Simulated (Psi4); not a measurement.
**[NO3]− (nitrate) at HF/cc-pVTZ (ints tolerance 1e-10, sweep point 5)**

Aim: the vertical ionisation energy of [NO3]− (nitrate) at HF/cc-pVTZ (ints tolerance 1e-10, sweep point 5), from 2 runs. 

Program for the calculation: Psi4 1.11.

4 further runs of the same task are left out: 4 set aside as unsound or not needed.

**1. The molecule**

[NO3]−: 4 atoms, total charge -1, spin state singlet. SMILES: `O=[N+]([O-])[O-]`. The coordinates come from a PBE0-D4/def2-TZVPD relaxation.

Bond lengths: O1–N2 1.247 Å, N2–O3 1.247 Å, N2–O4 1.247 Å. Angles: O1–N2–O3 120.0°, O1–N2–O4 120.0°, O3–N2–O4 120.0°.

**2. The energy at HF/cc-pVTZ (ints tolerance 1e-10, sweep point 5)**

The input, no3.py:

```python
import psi4

psi4.set_memory('1600 MB')
psi4.set_num_threads(1)
psi4.core.set_output_file('output.dat', False)

geom = psi4.geometry("""
-1 1
O      0.296520     0.524040     1.091530
N      0.000000     0.000000     0.000000
O      0.470440    -1.113360    -0.305120
O     -0.766950     0.589330    -0.786420
symmetry c1
""")

psi4.set_options({
    'basis': 'cc-pVTZ',
    'puream': True,
    'scf_type': 'direct',
    'ints_tolerance': 1e-10,
    'maxiter': 60,
})

e, wfn = psi4.energy('scf', molecule=geom, return_wfn=True)
print('E =', round(e, 9))
```

Started as:

```console
$ python no3.py
```

output.dat:

```text
=> Loading Basis Set <=

    Name: CC-PVTZ
    Role: ORBITAL
    Keyword: BASIS

         ---------------------------------------------------------
                                   SCF
                              RHF Reference
                        1 Threads,   1525 MiB Core
         ---------------------------------------------------------

  ==> Geometry <==

    Molecular point group: c1
    Full point group: C1

    Geometry (in Angstrom), charge = -1, multiplicity = 1:

       Center              X                  Y                   Z               Mass
    ------------   -----------------  -----------------  -----------------  -----------------
         O            0.296517419668     0.524037419668     1.091532580332    15.994914619570
         N           -0.000002580332    -0.000002580332     0.000002580332    14.003074004430
         O            0.470437419668    -1.113362580332    -0.305117419668    15.994914619570
         O           -0.766952580332     0.589327419668    -0.786417419668    15.994914619570

  Running in c1 symmetry.

  Rotational constants: A =      0.45215  B =      0.45214  C =      0.22607 [cm^-1]
  Rotational constants: A =  13555.02125  B =  13554.91564  C =   6777.48422 [MHz]
  Nuclear repulsion =  118.372543486432107

  Charge       = -1
  Multiplicity = 1
  Electrons    = 32
  Nalpha       = 16
  Nbeta        = 16

  ==> Algorithm <==

  SCF Algorithm Type is DIRECT.
  DIIS enabled.
  MOM disabled.
  Fractional occupation disabled.
  Guess Type is SAD.
  Energy threshold   = 1.00e-06
  Density threshold  = 1.00e-06
  Integral threshold = 1.00e-10

  ==> Primary Basis <==

  Basis Set: CC-PVTZ
    Blend: CC-PVTZ
    Number of shells: 40
    Number of basis functions: 120
    Number of Cartesian functions: 140
    Spherical Harmonics?: true
    Max angular momentum: 3

   => Loading Basis Set <=

    Name: (CC-PVTZ AUX)
    Role: JKFIT
    Keyword: DF_BASIS_SCF

  Starting with a DF guess...

  ==> Integral Setup <==

  DFHelper Memory: AOs need 0.038 GiB; user supplied 1.118 GiB.
  SCF_SUBTYPE=INCORE selected. In-core MEM_DF algorithm will be used.
  Using in-core AOs.

  ==> MemDFJK: Density-Fitted J/K Matrices <==

    J tasked:                   Yes
    K tasked:                   Yes
    wK tasked:                   No
    Memory [MiB]:              1144
    Algorithm:                 Core
    Schwarz Cutoff:           1E-10
    Mask sparsity (%):       0.0000
    Fitting Condition:        1E-10

   => Auxiliary Basis Set <=

  Basis Set: (CC-PVTZ AUX)
    Blend: CC-PVTZ-JKFIT
    Number of shells: 100
    Number of basis functions: 316
    Number of Cartesian functions: 384
    Spherical Harmonics?: true
    Max angular momentum: 4

  Minimum eigenvalue in the overlap matrix is 2.3761137198E-03.
  Reciprocal condition number of the overlap matrix is 4.7967924786E-04.
    Using symmetric orthogonalization.

  ==> Pre-Iterations <==

  SCF Guess: Superposition of Atomic Densities via on-the-fly atomic UHF (no occupation information).

   -------------------------
    Irrep   Nso     Nmo
   -------------------------
     A        120     120
   -------------------------
    Total     120     120
   -------------------------

  ==> Iterations <==

                           Total Energy        Delta E     RMS |[F,P]|

   @DF-RHF iter SAD:  -278.21070810789502   -2.78211e+02   0.00000e+00
   @DF-RHF iter   1:  -278.80890162760534   -5.98194e-01   6.69912e-03 ADIIS/DIIS
   @DF-RHF iter   2:  -278.90124170199636   -9.23401e-02   5.42429e-03 ADIIS/DIIS
   @DF-RHF iter   3:  -279.02500089266647   -1.23759e-01   3.94213e-04 ADIIS/DIIS
   @DF-RHF iter   4:  -279.02649011111987   -1.48922e-03   1.44448e-04 ADIIS/DIIS
   @DF-RHF iter   5:  -279.02672628970095   -2.36179e-04   4.68657e-05 DIIS
   @DF-RHF iter   6:  -279.02676422850851   -3.79388e-05   1.15553e-05 DIIS
   @DF-RHF iter   7:  -279.02676681614480   -2.58764e-06   2.71865e-06 DIIS
   @DF-RHF iter   8:  -279.02676694613007   -1.29985e-07   4.80380e-07 DIIS

  DF guess converged.

  ==> DirectJK: Integral-Direct J/K Matrices <==

    J tasked:                  Yes
    K tasked:                  Yes
    wK tasked:                  No
    Integrals threads:           1
    Screening Type:           CSAM
    Screening Cutoff:        1E-10
    Incremental Fock:           No

   @RHF iter   9:  -279.02697804491061   -2.79027e+02   6.48188e-06 DIIS
   @RHF iter  10:  -279.02697816956595   -1.24655e-07   9.95741e-07 DIIS
  Energy and wave function converged.

  ==> Post-Iterations <==

    Orbital Energies [Eh]
    ---------------------

    Doubly Occupied:

       1A    -20.337272     2A    -20.337272     3A    -20.337199
       4A    -15.647070     5A     -1.391800     6A     -1.133058
       7A     -1.133057     8A     -0.625614     9A     -0.505565
      10A     -0.501417    11A     -0.501417    12A     -0.281782
      13A     -0.281781    14A     -0.229661    15A     -0.229660
      16A     -0.214208

    Virtual:

      17A      0.371237    18A      0.586503    19A      0.706785
      20A      0.706786    21A      0.850977    22A      0.852947
      23A      0.887406    24A      0.887406    25A      1.010702
      26A      1.048655    27A      1.048656    28A      1.059018
      29A      1.059020    30A      1.070482    31A      1.070483
      32A      1.137624    33A      1.157665    34A      1.467935
      35A      1.467936    36A      1.483748    37A      1.850656
      38A      1.850659    39A      1.891655    40A      1.925011
      41A      1.925014    42A      2.027863    43A      2.027865
      44A      2.039953    45A      2.251567    46A      2.251571
      47A      2.353637    48A      2.408306    49A      2.413787
      50A      2.677302    51A      2.677303    52A      2.725834
      53A      2.725837    54A      2.813787    55A      3.085288
      56A      3.085289    57A      3.481972    58A      3.867148
      59A      3.867148    60A      4.241768    61A      4.241768
      62A      4.337017    63A      4.346453    64A      4.429607
      65A      4.517577    66A      4.517578    67A      4.646892
      68A      4.646893    69A      4.712679    70A      4.712679
      71A      4.859803    72A      4.880075    73A      4.903442
      74A      5.232308    75A      5.237543    76A      5.237544
      77A      5.237784    78A      5.237790    79A      5.711641
      80A      5.711642    81A      5.767870    82A      5.816694
      83A      5.816694    84A      5.817004    85A      5.821972
      86A      5.824130    87A      5.824130    88A      6.077264
      89A      6.077265    90A      6.163422    91A      6.163426
      92A      6.224061    93A      6.689458    94A      6.689464
      95A      6.765813    96A      6.993135    97A      7.000803
      98A      7.000806    99A      7.017891   100A      7.066425
     101A      7.085053   102A      7.085054   103A      7.136468
     104A      7.136471   105A      7.335410   106A      7.335413
     107A      7.363745   108A      7.545993   109A      7.545994
     110A      7.560626   111A      7.788963   112A      7.788963
     113A      7.948504   114A      7.963873   115A      7.963875
     116A      8.288623   117A      8.409497   118A     12.437414
     119A     12.437431   120A     14.195946

    Final Occupation by Irrep:
              A
    DOCC [    16 ]
    NA   [    16 ]
    NB   [    16 ]

  @RHF Final Energy:  -279.02697816956595

   => Energetics <=

    Nuclear Repulsion Energy =            118.3725434864321073
    One-Electron Energy =                -627.4233698351694102
    Two-Electron Energy =                 230.0238481791713525
    Total Energy =                       -279.0269781695659503

Computation Completed

Properties will be evaluated at   0.000000,   0.000000,   0.000000 [a0]

Properties computed using the SCF density matrix

 Multipole Moments:

 ------------------------------------------------------------------------------------
     Multipole            Electronic (a.u.)      Nuclear  (a.u.)        Total (a.u.)
 ------------------------------------------------------------------------------------

 L = 1.  Multiply by 2.5417464519 to convert [e a0] to [Debye]
 Dipole X            :         -0.0000043            0.0000000           -0.0000043
 Dipole Y            :         -0.0000023            0.0000000           -0.0000023
 Dipole Z            :          0.0000049           -0.0000000            0.0000049
 Magnitude           :                                                    0.0000069

 ------------------------------------------------------------------------------------

	total time  =          4 seconds =       0.07 minutes
```

The script printed:

```text
E = -279.02697817
```

Run time: 4.5 s. Hardware: 1 thread of Intel Xeon 6975P-C (Granite Rapids), shared host; peak memory 0.23 GiB.

(Continued in part 2 of 2.)
